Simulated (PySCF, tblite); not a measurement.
# CH₅N+ (doublet): changes of charge, part 2 of 3

tblite 0.8.0 and PySCF 2.14.0. Atoms count from 0.

## 13. Harmonic vibrations (CH₅N, CN): PBE0-D3(BJ)/def2-SVP

Job settings and geometry (Å):

```
{"job": {"xc": "PBE0", "basis": "def2-SVP", "d3": "d3bj", "grid": 2, "kind": "hessian"}, "charge": 0, "multiplicity": 1}
C     -0.548822     0.101754    -0.004608
N      0.872366    -0.017013     0.239013
H     -0.914496    -0.288258    -0.978414
H     -0.851082     1.159758     0.053932
H     -1.108466    -0.425071     0.785015
H      1.161990    -0.991407     0.190118
H      1.399589     0.469137    -0.483076
```

Standard output:

```text
coarse grid: 5248 points
cycle   1  E = -95.6355864628  dE = -2.565e-02  |g| = 3.189e-01  |ddm| = 2.310e+00
cycle   2  E = -95.6285549128  dE =  7.032e-03  |g| = 3.734e-01  |ddm| = 6.102e-01
cycle   3  E = -95.6599874307  dE = -3.143e-02  |g| = 2.750e-02  |ddm| = 3.310e-01
cycle   4  E = -95.6601303560  dE = -1.429e-04  |g| = 8.667e-03  |ddm| = 2.660e-02
cycle   5  E = -95.6601458852  dE = -1.553e-05  |g| = 2.999e-03  |ddm| = 8.830e-03
cycle   6  E = -95.6601480239  dE = -2.139e-06  |g| = 1.754e-04  |ddm| = 2.399e-03
final grid: 49064 points
cycle   7  E = -95.6688579382  dE = -9.044e-06  |g| = 5.703e-03  |ddm| = 1.165e-02
cycle   8  E = -95.6688550676  dE =  2.871e-06  |g| = 6.764e-03  |ddm| = 1.069e-02
cycle   9  E = -95.6688658980  dE = -1.083e-05  |g| = 3.293e-04  |ddm| = 5.762e-03
cycle  10  E = -95.6688659202  dE = -2.223e-08  |g| = 1.046e-04  |ddm| = 3.018e-04
cycle  11  E = -95.6688659225  dE = -2.360e-09  |g| = 1.212e-05  |ddm| = 8.218e-05
cycle  12  E = -95.6688659226  dE = -3.490e-11  |g| = 7.752e-07  |ddm| = 1.489e-05
converged SCF energy = -95.6688659226

mode    cm-1
  1     330.2
  2     828.2
  3     978.0
  4    1117.4
  5    1171.2
  6    1338.1
  7    1442.8
  8    1477.4
  9    1494.7
 10    1645.2
 11    2973.4
 12    3087.4
 13    3136.0
 14    3544.7
 15    3626.4
ZPE 168.621  H(298)-E 180.021  G(298)-E 108.496 kJ/mol  S 239.90 J/(mol K)
```

It took 18 s on 1 thread of Arm Neoverse V1, shared host; peak memory 0.79 GiB.

Zero-point energy 168.62 kJ/mol (xTB gave 164.25).

## 14. Single point (CH₅N+ (doublet)): wB97X-D3(BJ)/ma-def2-TZVP

Geometry: PBE0-D3(BJ)/def2-SVP, that of another charge or spin state.

The job, as its differences from that of step 13:

```diff
@@ -1,2 +1,2 @@
-{"job": {"xc": "PBE0", "basis": "def2-SVP", "d3": "d3bj", "grid": 2, "kind": "hessian"}, "charge": 0, "multiplicity": 1}
+{"job": {"kind": "sp", "xc": "wB97X", "basis": "ma-def2-TZVP", "d3": "d3bj", "grid": 2}, "charge": 1, "multiplicity": 2}
 C     -0.548822     0.101754    -0.004608
```

Standard output:

```text
coarse grid: 5248 points
cycle   1  E = -95.5455889853  dE =  3.823e-01  |g| = 2.642e-01  |ddm| = 1.111e+00
cycle   2  E = -95.5740003484  dE = -2.841e-02  |g| = 1.956e-01  |ddm| = 2.699e-01
cycle   3  E = -95.5890354383  dE = -1.504e-02  |g| = 3.593e-02  |ddm| = 9.824e-02
cycle   4  E = -95.5898269954  dE = -7.916e-04  |g| = 1.499e-02  |ddm| = 3.423e-02
cycle   5  E = -95.5900712166  dE = -2.442e-04  |g| = 7.315e-03  |ddm| = 1.372e-02
cycle   6  E = -95.5901749610  dE = -1.037e-04  |g| = 2.908e-03  |ddm| = 1.127e-02
cycle   7  E = -95.5902035495  dE = -2.859e-05  |g| = 8.496e-04  |ddm| = 7.528e-03
cycle   8  E = -95.5902061384  dE = -2.589e-06  |g| = 2.649e-04  |ddm| = 2.280e-03
final grid: 49064 points
cycle   9  E = -95.5817646269  dE = -2.211e-05  |g| = 1.375e-03  |ddm| = 9.708e-03
cycle  10  E = -95.5817653448  dE = -7.179e-07  |g| = 7.377e-04  |ddm| = 1.121e-03
cycle  11  E = -95.5817655875  dE = -2.427e-07  |g| = 1.433e-04  |ddm| = 4.259e-04
cycle  12  E = -95.5817656135  dE = -2.599e-08  |g| = 5.200e-05  |ddm| = 1.647e-04
cycle  13  E = -95.5817656200  dE = -6.415e-09  |g| = 2.260e-05  |ddm| = 9.322e-05
converged SCF energy = -95.5817656200
```

Run time: 2.8 s. Hardware: 1 thread of Arm Neoverse V1, shared host.

## 15. Single point (CH5N, CN): wB97X-D3(BJ)/ma-def2-TZVP

Geometry: PBE0-D3(BJ)/def2-SVP.

The job, as its differences from that of step 14:

```diff
@@ -1,2 +1,2 @@
-{"job": {"kind": "sp", "xc": "wB97X", "basis": "ma-def2-TZVP", "d3": "d3bj", "grid": 2}, "charge": 1, "multiplicity": 2}
+{"job": {"kind": "sp", "xc": "wB97X", "basis": "ma-def2-TZVP", "d3": "d3bj", "grid": 2}, "charge": 0, "multiplicity": 1}
 C     -0.548822     0.101754    -0.004608
```

Standard output:

```text
coarse grid: 5248 points
cycle   1  E = -95.9311489776  dE = -3.294e-03  |g| = 2.663e-01  |ddm| = 1.575e+00
cycle   2  E = -95.9403843592  dE = -9.235e-03  |g| = 2.077e-01  |ddm| = 4.264e-01
cycle   3  E = -95.9483242143  dE = -7.940e-03  |g| = 2.893e-02  |ddm| = 1.453e-01
cycle   4  E = -95.9485209846  dE = -1.968e-04  |g| = 5.954e-03  |ddm| = 2.398e-02
cycle   5  E = -95.9485356503  dE = -1.467e-05  |g| = 1.149e-03  |ddm| = 9.130e-03
cycle   6  E = -95.9485366556  dE = -1.005e-06  |g| = 4.311e-04  |ddm| = 3.040e-03
final grid: 49064 points
cycle   7  E = -95.9402712660  dE = -2.162e-05  |g| = 2.244e-03  |ddm| = 1.424e-02
cycle   8  E = -95.9402720001  dE = -7.341e-07  |g| = 1.575e-03  |ddm| = 2.387e-03
cycle   9  E = -95.9402725263  dE = -5.262e-07  |g| = 1.902e-04  |ddm| = 8.977e-04
cycle  10  E = -95.9402725409  dE = -1.457e-08  |g| = 1.085e-04  |ddm| = 2.805e-04
cycle  11  E = -95.9402725440  dE = -3.106e-09  |g| = 2.404e-05  |ddm| = 9.665e-05
converged SCF energy = -95.9402725440
```

It took 1.4 s on 1 thread of Arm Neoverse V1, shared host.

## 16. Single point (CH5N (triplet)): wB97X-D3(BJ)/ma-def2-TZVP

Geometry: PBE0-D3(BJ)/def2-SVP, that of another charge or spin state.

Job settings and geometry (Å):

```
{"job": {"kind": "sp", "xc": "wB97X", "basis": "ma-def2-TZVP", "d3": "d3bj", "grid": 2}, "charge": 0, "multiplicity": 3}
C     -0.580137     0.119114    -0.016861
N      0.804657    -0.107218    -0.000720
H     -1.017678    -0.408682    -0.900547
H     -0.821054     1.187093    -0.064116
H     -1.056841    -0.385874     0.848581
H      1.190471    -1.047683     0.150829
H      1.487142     0.643758    -0.161112
```

Standard output:

```text
coarse grid: 5248 points
cycle   1  E = -95.7223143888  dE =  2.328e-01  |g| = 2.083e-01  |ddm| = 2.771e+01
cycle   2  E = -95.7414496000  dE = -1.914e-02  |g| = 1.636e-01  |ddm| = 1.269e+01
cycle   3  E = -95.7531733280  dE = -1.172e-02  |g| = 2.982e-02  |ddm| = 1.109e+00
cycle   4  E = -95.7547790269  dE = -1.606e-03  |g| = 1.512e-02  |ddm| = 2.756e+00
cycle   5  E = -95.7554249673  dE = -6.459e-04  |g| = 9.127e-03  |ddm| = 1.149e+00
cycle   6  E = -95.7560803653  dE = -6.554e-04  |g| = 4.537e-03  |ddm| = 1.501e+00
cycle   7  E = -95.7562989627  dE = -2.186e-04  |g| = 2.248e-03  |ddm| = 5.953e-01
cycle   8  E = -95.7563630975  dE = -6.413e-05  |g| = 1.032e-03  |ddm| = 2.124e-01
cycle   9  E = -95.7563763669  dE = -1.327e-05  |g| = 3.513e-04  |ddm| = 1.105e-01
cycle  10  E = -95.7563772753  dE = -9.084e-07  |g| = 1.389e-04  |ddm| = 2.739e-02
final grid: 49064 points
cycle  11  E = -95.7475960654  dE = -2.434e-05  |g| = 1.440e-03  |ddm| = 7.274e-02
cycle  12  E = -95.7475969471  dE = -8.817e-07  |g| = 8.800e-04  |ddm| = 4.046e-02
cycle  13  E = -95.7475973005  dE = -3.533e-07  |g| = 1.947e-04  |ddm| = 5.673e-03
cycle  14  E = -95.7475973600  dE = -5.953e-08  |g| = 8.451e-05  |ddm| = 1.139e-02
cycle  15  E = -95.7475973763  dE = -1.629e-08  |g| = 4.707e-05  |ddm| = 3.658e-03
cycle  16  E = -95.7475973878  dE = -1.151e-08  |g| = 2.465e-05  |ddm| = 3.208e-03
cycle  17  E = -95.7475973940  dE = -6.176e-09  |g| = 1.532e-05  |ddm| = 1.456e-03
converged SCF energy = -95.7475973940
```

Run time: 3.5 s. Hardware: 1 thread of Arm Neoverse V1, shared host.

## 17. Changes of charge: wB97X-D3(BJ)/ma-def2-TZVP

This step combines the energies above: geometries from PBE0-D3(BJ)/def2-SVP, zero-point and thermal terms from PBE0-D3(BJ)/def2-SVP.

The job, as its differences from that of step 16:

```diff
@@ -1,2 +1,2 @@
-{"job": {"kind": "sp", "xc": "wB97X", "basis": "ma-def2-TZVP", "d3": "d3bj", "grid": 2}, "charge": 0, "multiplicity": 3}
+{"job": {"kind": "rx", "dirs": [-1], "geom": {"xc": "PBE0", "basis": "def2-SVP", "d3": "d3bj", "grid": 1}, "hess": 1, "level": {"xc": "wB97X", "basis": "ma-def2-TZVP", "d3": "d3bj"}}, "charge": 1, "multiplicity": 2}
 C     -0.580137     0.119114    -0.016861
```

Output (the driver's rows laid out field by field):

```text
ionisation and electron attachment, wB97X-D3(BJ)/ma-def2-TZVP // PBE0-D3(BJ)/def2-SVP

row 1
  change                  reduction
  charge                  0
  multiplicity            1
  vertical_ev             8.7365
  vertical_s2             0.0
  formula                 CH5N
  smiles                  CN
  kept                    yes
  pieces                  1
  point_group             Cs
  adiabatic_electronic_ev 9.0526
  adiabatic_ev            8.9755
  free_energy_ev          8.9408
  s2                      0.0
  bonds_moved             0 1 1.403 1.447; 1 5 1.028 1.018; 1 6 1.027 1.018; 0 4 1.11 1.102
  charge_moved            1 N -0.485; 2 H -0.142; 6 H -0.112; 5 H -0.108
  vertical_back_ev        9.7555
  relaxation_parent_ev    0.7029
  relaxation_ion_ev       0.316
  reorganisation_ev       1.0189

row 2
  change                  reduction
  charge                  0
  multiplicity            3
  vertical_ev             3.8096
  vertical_s2             2.004
  not_relaxed             yes
```

Run time: 1.8 min. Hardware: 1 thread of Arm Neoverse V1, shared host.

Energy taken up on oxidation, or given off on reduction (eV; adiabatic with zero-point energy):

| change | product | vertical | adiabatic | free energy | reorganisation | ⟨S²⟩ |
| --- | --- | --- | --- | --- | --- | --- |
| reduction (multiplicity 1) | CN | 8.74 | 8.98 | 8.94 | 1.02 | 0.00 |
| reduction (multiplicity 3) | – | 3.81 | – | – | – | – |

On reduction to multiplicity 1 charge changes most on N1 (-0.48 e), H2 (-0.14 e), H6 (-0.11 e); the bond C0–N1 goes from 1.403 to 1.447 Å.

## 18. Single point (CH5N+ (doublet)): wavefunction

Geometry: PBE0-D3(BJ)/def2-SVP.

Job settings and geometry (Å):

```
{"job": {"kind": "sp", "xc": "CCSD(T)", "basis": "ma-def2-TZVP", "grid": 2}, "charge": 1, "multiplicity": 2}
C     -0.580137     0.119114    -0.016861
N      0.804657    -0.107218    -0.000720
H     -1.017678    -0.408682    -0.900547
H     -0.821054     1.187093    -0.064116
H     -1.056841    -0.385874     0.848581
H      1.190471    -1.047683     0.150829
H      1.487142     0.643758    -0.161112
```

With the program's defaults for keys left out, this is: wavefunction single point, frozen core, gas phase.

Standard output:

```text
final grid: 49064 points
cycle   1  E = -94.8789074112  dE =  4.235e-01  |g| = 3.490e-01  |ddm| = 1.096e+00
cycle   2  E = -94.9519801576  dE = -7.307e-02  |g| = 1.656e-01  |ddm| = 3.117e-01
cycle   3  E = -94.9658708593  dE = -1.389e-02  |g| = 4.957e-02  |ddm| = 9.262e-02
cycle   4  E = -94.9693466730  dE = -3.476e-03  |g| = 2.141e-02  |ddm| = 5.669e-02
cycle   5  E = -94.9702648458  dE = -9.182e-04  |g| = 1.173e-02  |ddm| = 2.613e-02
cycle   6  E = -94.9705544969  dE = -2.897e-04  |g| = 3.588e-03  |ddm| = 2.004e-02
cycle   7  E = -94.9705765391  dE = -2.204e-05  |g| = 1.163e-03  |ddm| = 5.806e-03
cycle   8  E = -94.9705786737  dE = -2.135e-06  |g| = 4.180e-04  |ddm| = 2.003e-03
cycle   9  E = -94.9705789945  dE = -3.208e-07  |g| = 1.403e-04  |ddm| = 7.694e-04
cycle  10  E = -94.9705790302  dE = -3.567e-08  |g| = 3.475e-05  |ddm| = 2.646e-04
cycle  11  E = -94.9705790321  dE = -1.929e-09  |g| = 1.335e-05  |ddm| = 6.512e-05
converged SCF energy = -94.9705790321
E(HF, exact integrals) = -94.9705825280
E(MP2) = -95.3093479530
E(CCSD) = -95.3435871435
E(CCSD(T)) = -95.3553427392
T1 diagnostic = 0.0297
```

It took 2 min on 1 thread of Arm Neoverse V1, shared host; peak memory 4.3 GiB.

## 19. Single point (CH5N): wavefunction

Geometry: PBE0-D3(BJ)/def2-SVP, that of another charge or spin state.

The job, as its differences from that of step 18:

```diff
@@ -1,2 +1,2 @@
-{"job": {"kind": "sp", "xc": "CCSD(T)", "basis": "ma-def2-TZVP", "grid": 2}, "charge": 1, "multiplicity": 2}
+{"job": {"kind": "sp", "xc": "CCSD(T)", "basis": "ma-def2-TZVP", "grid": 2}, "charge": 0, "multiplicity": 1}
 C     -0.580137     0.119114    -0.016861
```

With the program's defaults for keys left out, this is: wavefunction single point, frozen core, gas phase.

Standard output:

```text
final grid: 49064 points
cycle   1  E = -95.2211368236  dE =  8.132e-02  |g| = 2.564e-01  |ddm| = 1.579e+00
cycle   2  E = -95.2389362733  dE = -1.780e-02  |g| = 7.979e-02  |ddm| = 1.988e-01
cycle   3  E = -95.2404322007  dE = -1.496e-03  |g| = 3.224e-02  |ddm| = 6.257e-02
cycle   4  E = -95.2406872669  dE = -2.551e-04  |g| = 4.536e-03  |ddm| = 2.154e-02
cycle   5  E = -95.2406939098  dE = -6.643e-06  |g| = 1.454e-03  |ddm| = 5.028e-03
cycle   6  E = -95.2406946799  dE = -7.702e-07  |g| = 2.747e-04  |ddm| = 1.525e-03
cycle   7  E = -95.2406947214  dE = -4.143e-08  |g| = 5.985e-05  |ddm| = 4.775e-04
cycle   8  E = -95.2406947243  dE = -2.916e-09  |g| = 1.048e-05  |ddm| = 1.398e-04
converged SCF energy = -95.2406947243
E(HF, exact integrals) = -95.2407114563
E(MP2) = -95.6319236075
E(CCSD) = -95.6574626341
E(CCSD(T)) = -95.6712825763
T1 diagnostic = 0.0086
```

Wall time 26 s (1 thread of Arm Neoverse V1, shared host); peak memory 0.79 GiB.

## 20. Single point (CH5N+ (doublet)): wavefunction

Geometry: PBE0-D3(BJ)/def2-SVP, that of another charge or spin state.

Job settings and geometry (Å):

```
{"job": {"kind": "sp", "xc": "CCSD(T)", "basis": "ma-def2-TZVP", "grid": 2}, "charge": 1, "multiplicity": 2}
C     -0.548822     0.101754    -0.004608
N      0.872366    -0.017013     0.239013
H     -0.914496    -0.288258    -0.978414
H     -0.851082     1.159758     0.053932
H     -1.108466    -0.425071     0.785015
H      1.161990    -0.991407     0.190118
H      1.399589     0.469137    -0.483076
```

With the program's defaults for keys left out, this is: wavefunction single point, frozen core, gas phase.

Standard output:

```text
final grid: 49064 points
cycle   1  E = -94.8452453186  dE =  4.243e-01  |g| = 3.591e-01  |ddm| = 1.087e+00
cycle   2  E = -94.9244972372  dE = -7.925e-02  |g| = 1.657e-01  |ddm| = 3.205e-01
cycle   3  E = -94.9393253117  dE = -1.483e-02  |g| = 5.357e-02  |ddm| = 9.563e-02
cycle   4  E = -94.9437181950  dE = -4.393e-03  |g| = 2.402e-02  |ddm| = 6.288e-02
cycle   5  E = -94.9449708141  dE = -1.253e-03  |g| = 1.381e-02  |ddm| = 3.127e-02
cycle   6  E = -94.9454203342  dE = -4.495e-04  |g| = 4.695e-03  |ddm| = 2.638e-02
cycle   7  E = -94.9454627463  dE = -4.241e-05  |g| = 1.755e-03  |ddm| = 8.330e-03
cycle   8  E = -94.9454682982  dE = -5.552e-06  |g| = 6.708e-04  |ddm| = 3.169e-03
cycle   9  E = -94.9454691995  dE = -9.013e-07  |g| = 2.342e-04  |ddm| = 1.272e-03
cycle  10  E = -94.9454693084  dE = -1.089e-07  |g| = 6.983e-05  |ddm| = 4.410e-04
cycle  11  E = -94.9454693179  dE = -9.529e-09  |g| = 3.255e-05  |ddm| = 1.209e-04
converged SCF energy = -94.9454693179
E(HF, exact integrals) = -94.9454723621
E(MP2) = -95.2841192902
E(CCSD) = -95.3184361491
E(CCSD(T)) = -95.3303392628
T1 diagnostic = 0.0325
```

Wall time 2.2 min (1 thread of Arm Neoverse V1, shared host); peak memory 4.3 GiB.

## 21. Single point (CH5N, CN): wavefunction

Geometry: PBE0-D3(BJ)/def2-SVP.

The job, as its differences from that of step 20:

```diff
@@ -1,2 +1,2 @@
-{"job": {"kind": "sp", "xc": "CCSD(T)", "basis": "ma-def2-TZVP", "grid": 2}, "charge": 1, "multiplicity": 2}
+{"job": {"kind": "sp", "xc": "CCSD(T)", "basis": "ma-def2-TZVP", "grid": 2}, "charge": 0, "multiplicity": 1}
 C     -0.548822     0.101754    -0.004608
```

Level: wavefunction single point, frozen core, gas phase.

Standard output:

```text
final grid: 49064 points
cycle   1  E = -95.2313606526  dE =  3.821e-02  |g| = 2.784e-01  |ddm| = 1.548e+00
cycle   2  E = -95.2519681541  dE = -2.061e-02  |g| = 8.396e-02  |ddm| = 2.936e-01
cycle   3  E = -95.2536636829  dE = -1.696e-03  |g| = 3.026e-02  |ddm| = 7.430e-02
cycle   4  E = -95.2539215719  dE = -2.579e-04  |g| = 6.426e-03  |ddm| = 2.231e-02
cycle   5  E = -95.2539369888  dE = -1.542e-05  |g| = 1.789e-03  |ddm| = 8.061e-03
cycle   6  E = -95.2539388735  dE = -1.885e-06  |g| = 6.408e-04  |ddm| = 3.227e-03
cycle   7  E = -95.2539391632  dE = -2.896e-07  |g| = 2.010e-04  |ddm| = 1.354e-03
cycle   8  E = -95.2539392038  dE = -4.067e-08  |g| = 3.838e-05  |ddm| = 5.333e-04
cycle   9  E = -95.2539392052  dE = -1.382e-09  |g| = 8.225e-06  |ddm| = 1.470e-04
converged SCF energy = -95.2539392052
E(HF, exact integrals) = -95.2539539087
E(MP2) = -95.6443555517
E(CCSD) = -95.6705561940
E(CCSD(T)) = -95.6845170151
T1 diagnostic = 0.0085
```

Run time: 22 s. Hardware: 1 thread of Arm Neoverse V1, shared host; peak memory 0.81 GiB.

## 22. Single point (CH5N (triplet)): wavefunction

Geometry: PBE0-D3(BJ)/def2-SVP, that of another charge or spin state.

Job settings and geometry (Å):

```
{"job": {"kind": "sp", "xc": "CCSD(T)", "basis": "ma-def2-TZVP", "grid": 2}, "charge": 0, "multiplicity": 3}
C     -0.580137     0.119114    -0.016861
N      0.804657    -0.107218    -0.000720
H     -1.017678    -0.408682    -0.900547
H     -0.821054     1.187093    -0.064116
H     -1.056841    -0.385874     0.848581
H      1.190471    -1.047683     0.150829
H      1.487142     0.643758    -0.161112
```

With the program's defaults for keys left out, this is: wavefunction single point, frozen core, gas phase.

Standard output:

```text
final grid: 49064 points
cycle   1  E = -95.0044985824  dE =  2.980e-01  |g| = 3.275e-01  |ddm| = 3.946e+01
cycle   2  E = -95.0741135332  dE = -6.961e-02  |g| = 1.618e-01  |ddm| = 2.010e+01
cycle   3  E = -95.0894188012  dE = -1.531e-02  |g| = 5.232e-02  |ddm| = 3.090e+00
cycle   4  E = -95.0949061075  dE = -5.487e-03  |g| = 2.494e-02  |ddm| = 4.224e+00
cycle   5  E = -95.0969043999  dE = -1.998e-03  |g| = 1.396e-02  |ddm| = 1.788e+00
cycle   6  E = -95.0978719681  dE = -9.676e-04  |g| = 5.942e-03  |ddm| = 1.378e+00
cycle   7  E = -95.0980972767  dE = -2.253e-04  |g| = 2.821e-03  |ddm| = 4.541e-01
cycle   8  E = -95.0981786995  dE = -8.142e-05  |g| = 1.327e-03  |ddm| = 3.331e-01
cycle   9  E = -95.0981969141  dE = -1.821e-05  |g| = 4.558e-04  |ddm| = 1.910e-01
cycle  10  E = -95.0981982980  dE = -1.384e-06  |g| = 1.776e-04  |ddm| = 4.468e-02
cycle  11  E = -95.0981984664  dE = -1.683e-07  |g| = 9.264e-05  |ddm| = 1.254e-02
cycle  12  E = -95.0981985146  dE = -4.823e-08  |g| = 4.772e-05  |ddm| = 2.939e-03
cycle  13  E = -95.0981985339  dE = -1.928e-08  |g| = 3.103e-05  |ddm| = 1.544e-03
cycle  14  E = -95.0981985438  dE = -9.970e-09  |g| = 1.913e-05  |ddm| = 1.345e-03
converged SCF energy = -95.0981985438
E(HF, exact integrals) = -95.0982177740
E(MP2) = -95.4495341568
E(CCSD) = -95.4839257231
E(CCSD(T)) = -95.4970663957
T1 diagnostic = 0.0371
```

It took 2.6 min on 1 thread of Arm Neoverse V1, shared host; peak memory 4.3 GiB.

## 23. Changes of charge: CCSD(T)/ma-def2-TZVP

This step combines the energies above: geometries from PBE0-D3(BJ)/def2-SVP, zero-point and thermal terms from PBE0-D3(BJ)/def2-SVP.

The job, as its differences from that of step 22:

```diff
@@ -1,2 +1,2 @@
-{"job": {"kind": "sp", "xc": "CCSD(T)", "basis": "ma-def2-TZVP", "grid": 2}, "charge": 0, "multiplicity": 3}
+{"job": {"kind": "rx", "dirs": [-1], "geom": {"xc": "PBE0", "basis": "def2-SVP", "d3": "d3bj", "grid": 1}, "hess": 1, "level": {"xc": "CCSD(T)", "basis": "ma-def2-TZVP"}}, "charge": 1, "multiplicity": 2}
 C     -0.580137     0.119114    -0.016861
```

Output (the driver's rows laid out field by field):

```text
ionisation and electron attachment, CCSD(T)/ma-def2-TZVP // PBE0-D3(BJ)/def2-SVP

row 1
  change                  reduction
  charge                  0
  multiplicity            1
  vertical_ev             8.5972
  vertical_s2             0.0
  formula                 CH5N
  smiles                  CN
  kept                    yes
  pieces                  1
  point_group             Cs
  adiabatic_electronic_ev 8.9573
  adiabatic_ev            8.8803
  free_energy_ev          8.8455
  s2                      0.0
  bonds_moved             0 1 1.403 1.447; 1 5 1.028 1.018; 1 6 1.027 1.018; 0 4 1.11 1.102
  charge_moved            1 N -0.533; 2 H -0.121; 6 H -0.12; 5 H -0.118
  vertical_back_ev        9.6377
  relaxation_parent_ev    0.6804
  relaxation_ion_ev       0.3601
  reorganisation_ev       1.0405

row 2
  change                  reduction
  charge                  0
  multiplicity            3
  vertical_ev             3.8565
  vertical_s2             2.014
```

Wall time 7.5 min (1 thread of Arm Neoverse V1, shared host); peak memory 4.3 GiB.

Energy taken up on oxidation, or given off on reduction (eV; adiabatic with zero-point energy):

| change | product | vertical | adiabatic | free energy | reorganisation | ⟨S²⟩ |
| --- | --- | --- | --- | --- | --- | --- |
| reduction (multiplicity 1) | CN | 8.60 | 8.88 | 8.85 | 1.04 | 0.00 |
| reduction (multiplicity 3) | – | 3.86 | – | – | – | – |

On reduction to multiplicity 1 charge changes most on N1 (-0.53 e), H2 (-0.12 e), H6 (-0.12 e); the bond C0–N1 goes from 1.403 to 1.447 Å.

## 24. Single point (CH₅N+ (doublet)): wavefunction

Geometry: PBE0-D3(BJ)/def2-SVP.

Job settings and geometry (Å):

```
{"job": {"kind": "sp", "xc": "MP2", "basis": "ma-def2-TZVP", "grid": 2}, "charge": 1, "multiplicity": 2}
C     -0.580137     0.119114    -0.016861
N      0.804657    -0.107218    -0.000720
H     -1.017678    -0.408682    -0.900547
H     -0.821054     1.187093    -0.064116
H     -1.056841    -0.385874     0.848581
H      1.190471    -1.047683     0.150829
H      1.487142     0.643758    -0.161112
```

Level: wavefunction single point, frozen core, gas phase.

Standard output:

```text
final grid: 49064 points
cycle   1  E = -94.8789074112  dE =  4.235e-01  |g| = 3.490e-01  |ddm| = 1.096e+00
cycle   2  E = -94.9519801576  dE = -7.307e-02  |g| = 1.656e-01  |ddm| = 3.117e-01
cycle   3  E = -94.9658708593  dE = -1.389e-02  |g| = 4.957e-02  |ddm| = 9.262e-02
cycle   4  E = -94.9693466730  dE = -3.476e-03  |g| = 2.141e-02  |ddm| = 5.669e-02
cycle   5  E = -94.9702648458  dE = -9.182e-04  |g| = 1.173e-02  |ddm| = 2.613e-02
cycle   6  E = -94.9705544969  dE = -2.897e-04  |g| = 3.588e-03  |ddm| = 2.004e-02
cycle   7  E = -94.9705765391  dE = -2.204e-05  |g| = 1.163e-03  |ddm| = 5.806e-03
cycle   8  E = -94.9705786737  dE = -2.135e-06  |g| = 4.180e-04  |ddm| = 2.003e-03
cycle   9  E = -94.9705789945  dE = -3.208e-07  |g| = 1.403e-04  |ddm| = 7.694e-04
cycle  10  E = -94.9705790302  dE = -3.567e-08  |g| = 3.475e-05  |ddm| = 2.646e-04
cycle  11  E = -94.9705790321  dE = -1.929e-09  |g| = 1.335e-05  |ddm| = 6.512e-05
converged SCF energy = -94.9705790321
E(HF, exact integrals) = -94.9705825280
E(MP2) = -95.3093479378
```

It took 2.8 s on 1 thread of Arm Neoverse V1, shared host; peak memory 0.45 GiB.

(Continued in part 3 of 3.)
